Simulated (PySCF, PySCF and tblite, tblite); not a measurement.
# C₅H₁₁N: a path driven as ring inversion, and NMR exchange, part 3 of 3

PySCF and tblite. Atoms count from 0. The steps go on from the part before.

## 17. Shieldings, end: PBE0/6-31G*

Job settings and geometry (Å):

```
{"job": {"kind": "nmr", "xc": "PBE0", "basis": "6-31G*", "pop": false}, "charge": 0, "multiplicity": 1}
C     -0.850733     1.074778     0.212096
C     -1.330403    -0.188086    -0.497039
C     -0.482507    -1.380573    -0.061484
N      0.907994    -1.115162    -0.380479
C      1.413557     0.029352     0.354475
C      0.636293     1.274671    -0.064690
H     -1.419679     1.940902    -0.131421
H     -1.010782     0.971481     1.288706
H     -2.380836    -0.380288    -0.271370
H     -1.224048    -0.060266    -1.575104
H     -0.792931    -2.279777    -0.599784
H     -0.635865    -1.555862     1.020222
H      1.473979    -1.934454    -0.182956
H      1.319106    -0.102990     1.448941
H      2.473376     0.149389     0.115955
H      1.014181     2.144502     0.475489
H      0.786750     1.436566    -1.132866
```

Standard output:

```text
coarse grid: 13312 points
cycle   1  E = -251.6005867189  dE =  6.600e-01  |g| = 4.230e-01  |ddm| = 3.517e+00
cycle   2  E = -251.5845603088  dE =  1.603e-02  |g| = 5.097e-01  |ddm| = 1.049e+00
cycle   3  E = -251.6490626078  dE = -6.450e-02  |g| = 4.198e-02  |ddm| = 5.751e-01
cycle   4  E = -251.6493787903  dE = -3.162e-04  |g| = 1.646e-02  |ddm| = 5.129e-02
cycle   5  E = -251.6494312196  dE = -5.243e-05  |g| = 6.420e-03  |ddm| = 2.112e-02
cycle   6  E = -251.6494402589  dE = -9.039e-06  |g| = 4.837e-04  |ddm| = 6.433e-03
final grid: 126128 points
cycle   7  E = -251.5967381094  dE = -4.046e-05  |g| = 8.539e-03  |ddm| = 2.932e-02
cycle   8  E = -251.5967302674  dE =  7.842e-06  |g| = 1.037e-02  |ddm| = 1.996e-02
cycle   9  E = -251.5967574853  dE = -2.722e-05  |g| = 6.243e-04  |ddm| = 1.072e-02
cycle  10  E = -251.5967575651  dE = -7.980e-08  |g| = 1.864e-04  |ddm| = 7.651e-04
cycle  11  E = -251.5967575717  dE = -6.602e-09  |g| = 5.777e-05  |ddm| = 2.060e-04
cycle  12  E = -251.5967575724  dE = -7.484e-10  |g| = 4.590e-06  |ddm| = 7.149e-05
converged SCF energy = -251.5967575724

GIAO shielding tensors (ppm)
atom      isotropic    diamagn.    paramagn.     s11        s22        s33       span
  0 C      169.767     242.677     -72.910    165.158    169.062    175.080      9.922
  1 C      168.692     242.588     -73.896    162.131    168.874    175.071     12.940
  2 C      148.123     241.939     -93.815    131.099    147.831    165.440     34.342
  3 N      218.309     311.612     -93.303    198.009    208.561    248.357     50.348
  4 C      148.148     241.936     -93.789    131.104    147.837    165.502     34.398
  5 C      168.715     242.587     -73.872    162.177    168.896    175.072     12.894
  6 H       30.597      29.203       1.394     26.136     28.547     37.107     10.972
  7 H       31.060      29.829       1.231     27.875     29.149     36.156      8.281
  8 H       30.906      29.195       1.711     26.601     28.798     37.317     10.717
  9 H       30.700      29.390       1.310     27.287     28.691     36.121      8.834
 10 H       29.361      29.129       0.232     25.183     27.879     35.019      9.836
 11 H       29.620      29.390       0.229     25.364     28.671     34.825      9.460
 12 H       31.728      29.910       1.819     22.858     30.164     42.162     19.304
 13 H       29.619      29.393       0.226     25.358     28.673     34.827      9.470
 14 H       29.362      29.133       0.229     25.184     27.881     35.021      9.838
 15 H       30.907      29.198       1.709     26.604     28.799     37.319     10.716
 16 H       30.700      29.394       1.307     27.282     28.694     36.125      8.843
```

Wall time 8.5 s (1 thread of Intel Xeon 6975P-C, shared host); peak memory 0.54 GiB.

This run: HOMO -6.09 eV, LUMO 2.67 eV; dipole 0.86 D.

## 18. Single-point energy, saddle of leg 1: PBE0/6-31G*

Job settings and geometry (Å):

```
{"job": {"kind": "sp", "xc": "PBE0", "basis": "6-31G*", "pop": false}, "charge": 0, "multiplicity": 1}
C     -0.696466     1.078779    -0.460209
C     -1.414361    -0.189615    -0.023773
C     -0.515604    -1.421737    -0.188379
N      0.919390    -1.164757    -0.217093
C      1.517947     0.111008     0.153109
C      0.522607     1.235784     0.436319
H     -0.383418     0.996055    -1.501918
H     -1.360600     1.939399    -0.361818
H     -1.701121    -0.076539     1.024874
H     -2.328378    -0.337295    -0.600578
H     -0.755222    -1.904483    -1.147434
H     -0.769184    -2.143381     0.601607
H      1.418823    -1.931211     0.208694
H      2.180955    -0.004892     1.020866
H      2.149703     0.416688    -0.695202
H      0.198729     1.201600     1.479671
H      1.016200     2.194596     0.271264
```

Standard output:

```text
coarse grid: 13312 points
cycle   1  E = -251.5823342950  dE =  6.469e-01  |g| = 4.176e-01  |ddm| = 3.526e+00
cycle   2  E = -251.5695602732  dE =  1.277e-02  |g| = 4.923e-01  |ddm| = 1.030e+00
cycle   3  E = -251.6293228921  dE = -5.976e-02  |g| = 4.125e-02  |ddm| = 5.480e-01
cycle   4  E = -251.6296397582  dE = -3.169e-04  |g| = 1.471e-02  |ddm| = 4.890e-02
cycle   5  E = -251.6296803671  dE = -4.061e-05  |g| = 6.415e-03  |ddm| = 1.931e-02
cycle   6  E = -251.6296894850  dE = -9.118e-06  |g| = 4.577e-04  |ddm| = 6.395e-03
final grid: 126128 points
cycle   7  E = -251.5767232105  dE = -3.056e-05  |g| = 8.778e-03  |ddm| = 2.403e-02
cycle   8  E = -251.5767150121  dE =  8.198e-06  |g| = 1.064e-02  |ddm| = 2.031e-02
cycle   9  E = -251.5767436878  dE = -2.868e-05  |g| = 5.370e-04  |ddm| = 1.094e-02
cycle  10  E = -251.5767437465  dE = -5.872e-08  |g| = 1.683e-04  |ddm| = 6.217e-04
cycle  11  E = -251.5767437519  dE = -5.424e-09  |g| = 4.964e-05  |ddm| = 1.831e-04
cycle  12  E = -251.5767437525  dE = -5.469e-10  |g| = 4.808e-06  |ddm| = 5.571e-05
converged SCF energy = -251.5767437525
```

It took 5.3 s on 1 thread of Intel Xeon 6975P-C, shared host; peak memory 0.54 GiB.

This run: HOMO -5.40 eV, LUMO 2.42 eV; dipole 0.98 D.

Single-point energy, minimum 1: PBE0/6-31G*:

Job settings and geometry (Å):

```
{"job": {"kind": "sp", "xc": "PBE0", "basis": "6-31G*", "pop": false}, "charge": 0, "multiplicity": 1}
C     -0.699158     1.104481    -0.421336
C     -1.456854    -0.202431    -0.177603
C     -0.458593    -1.351982     0.043403
N      0.800936    -1.002377    -0.583704
C      1.494465     0.052445     0.137895
C      0.508069     1.170062     0.506795
H     -0.349061     1.133924    -1.453240
H     -1.358762     1.957479    -0.255222
H     -2.098849    -0.105478     0.699803
H     -2.093526    -0.416486    -1.036358
H     -0.831596    -2.270943    -0.413559
H     -0.338625    -1.542039     1.125464
H      1.401312    -1.815136    -0.670069
H      1.986079    -0.317887     1.055300
H      2.274098     0.436560    -0.526945
H      0.169406     1.048304     1.537832
H      1.000702     2.139930     0.431427
```

Standard output:

```text
coarse grid: 13312 points
cycle   1  E = -251.5903098414  dE =  6.529e-01  |g| = 4.226e-01  |ddm| = 3.521e+00
cycle   2  E = -251.5733279438  dE =  1.698e-02  |g| = 5.136e-01  |ddm| = 1.073e+00
cycle   3  E = -251.6385627580  dE = -6.523e-02  |g| = 4.162e-02  |ddm| = 5.909e-01
cycle   4  E = -251.6388665958  dE = -3.038e-04  |g| = 1.702e-02  |ddm| = 5.103e-02
cycle   5  E = -251.6389242317  dE = -5.764e-05  |g| = 6.071e-03  |ddm| = 2.120e-02
cycle   6  E = -251.6389322462  dE = -8.015e-06  |g| = 6.083e-04  |ddm| = 6.191e-03
final grid: 126128 points
cycle   7  E = -251.5859913555  dE = -3.228e-05  |g| = 8.851e-03  |ddm| = 2.648e-02
cycle   8  E = -251.5859814395  dE =  9.916e-06  |g| = 1.106e-02  |ddm| = 2.115e-02
cycle   9  E = -251.5860121354  dE = -3.070e-05  |g| = 5.659e-04  |ddm| = 1.150e-02
cycle  10  E = -251.5860121980  dE = -6.259e-08  |g| = 2.079e-04  |ddm| = 6.804e-04
cycle  11  E = -251.5860122065  dE = -8.517e-09  |g| = 4.761e-05  |ddm| = 2.114e-04
cycle  12  E = -251.5860122070  dE = -5.151e-10  |g| = 5.706e-06  |ddm| = 6.429e-05
converged SCF energy = -251.5860122070
```

Run time: 4.3 s. Hardware: 1 thread of Intel Xeon 6975P-C, shared host; peak memory 0.54 GiB.

In short: HOMO -5.88 eV, LUMO 2.48 eV; dipole 0.84 D.

## 19. Second level: PBE0/6-31G* + D3(BJ)

Job settings and geometry (Å):

```
{"job": {"smiles": "C1CCNCC1", "charge": 0, "mult": 1, "motion": "ring", "what": "6-membered ring", "atoms": [0, 1, 2, 3, 4, 5], "ring": [0, 1, 2, 3, 4, 5], "study": "path", "level": {"kind": "nmr", "xc": "PBE0", "basis": "6-31G*", "wide": true}, "fields": [90, 300, 900], "first": 2, "seed": 900, "kind": "pathvar"}, "charge": 0, "multiplicity": 1}
C     -0.729660     1.080901    -0.338690
C     -1.377474    -0.264033    -0.013871
C     -0.404388    -1.400504    -0.350404
N      0.874392    -1.272892     0.324243
C      1.498838     0.004718     0.033636
C      0.609084     1.202590     0.387206
H     -0.562091     1.148721    -1.416479
H     -1.392604     1.899524    -0.049153
H     -1.622654    -0.302755     1.051346
H     -2.303216    -0.387363    -0.578518
H     -0.205380    -1.402857    -1.426823
H     -0.837669    -2.367097    -0.081329
H      0.731833    -1.354097     1.327948
H      2.443537     0.055601     0.580739
H      1.723031     0.020906    -1.037692
H      0.438168     1.218466     1.467392
H      1.109255     2.132200     0.110540
```

Standard output:

```text
stationary points (kcal/mol above the start)
  n  kind          group   xTB      DFT    lowest mode
  0  minimum      Cs       0.00     0.00     231.5
  1  saddle       C1      11.93    12.26    -244.6
  2  intermediate C1       6.66     6.33      91.8
  3  saddle       C1      12.33    11.27    -226.9
  4  minimum      Cs       1.44    -0.41     228.8

GFN2-xTB energies: T/K, barrier G, reaction G (kcal/mol), k forward, k back (1/s)
 150.00    11.83     1.17   3.49e-05    0.00179
 200.00    11.79     1.17      0.992       18.8
 250.00    11.78     1.16        457   4.74e+03
 298.15    11.79     1.16   2.35e+04   1.66e+05
 350.00    11.83     1.15    4.8e+05   2.51e+06
 400.00    11.89     1.14   4.15e+06   1.75e+07
 500.00    12.06     1.13   8.28e+07   2.58e+08

PBE0/pcSseg-1 + D3(BJ) energies: T/K, barrier G, reaction G (kcal/mol), k forward, k back (1/s)
 150.00    10.84    -1.12   0.000886   2.08e-05
 200.00    10.80    -1.12       10.6      0.629
 250.00    10.78    -1.13   2.95e+03        304
 298.15    10.78    -1.14   1.11e+05   1.63e+04
 350.00    10.80    -1.14   1.79e+06   3.45e+05
 400.00    10.84    -1.15    1.3e+07   3.07e+06
 500.00    10.96    -1.16   2.07e+08   6.43e+07

PBE0/6-31G* + D3(BJ) energies: T/K, barrier G, reaction G (kcal/mol), k forward, k back (1/s)
 150.00    11.23    -0.68   0.000226   2.33e-05
 200.00    11.19    -0.68       3.75      0.676
 250.00    11.17    -0.69   1.27e+03        319
 298.15    11.18    -0.69   5.44e+04   1.69e+04
 350.00    11.20    -0.70   9.69e+05   3.54e+05
 400.00    11.23    -0.71   7.62e+06   3.13e+06
 500.00    11.35    -0.72   1.34e+08    6.5e+07
```

Wall time 2 min (1 thread of Intel Xeon 6975P-C, shared host); peak memory 0.84 GiB. This counts the runs that the step sums up.

Barriers by level (kcal/mol; entropies in cal/(mol K)). Zero-point and thermal terms come from xTB in every row. ΔG‡ leaves symmetry out; the rate counts equivalent paths (a factor of 2) and all 2 saddles; effective ΔG‡, where given, is the barrier that would give that rate by Eyring's equation alone:

```
                 level    ΔE‡  with zero-point    ΔH‡  ΔS‡  ΔG‡ (298 K)  ΔE of reaction  k at 298 K (1/s)  effective ΔG‡
              GFN2-xTB  12.33            12.01  11.93  0.5        11.79            1.44           2.4e+04          11.49
PBE0/pcSseg-1 + D3(BJ)  11.87            11.00  10.99  0.7        10.78           -0.85           1.1e+05          10.57
  PBE0/6-31G* + D3(BJ)  12.26            11.39  11.39  0.7        11.18           -0.41           5.4e+04          10.99
```

## 20. Outcome

This closing draws on all 3 parts.

| quantity | value |
| --- | --- |
| barrier (PBE0/pcSseg-1 + D3(BJ)) | ΔE‡ 11.9, ΔG‡(298 K) 10.8 kcal/mol |
| barrier (GFN2-xTB) | ΔE‡ 12.3 kcal/mol |
| rate at 298 K | 1.1e+05 s⁻¹ |
| end of the path | -0.8 kcal/mol from the start |

What this shows: DFT puts the top 11.9 kcal/mol above the start (xTB: 12.3); the rate from the DFT barrier is 1.1e+05 s⁻¹ at 298 K. An error of 1.4 kcal/mol changes that rate tenfold. PBE0/6-31G* + D3(BJ) moves the barrier from 11.9 to 12.3 kcal/mol.
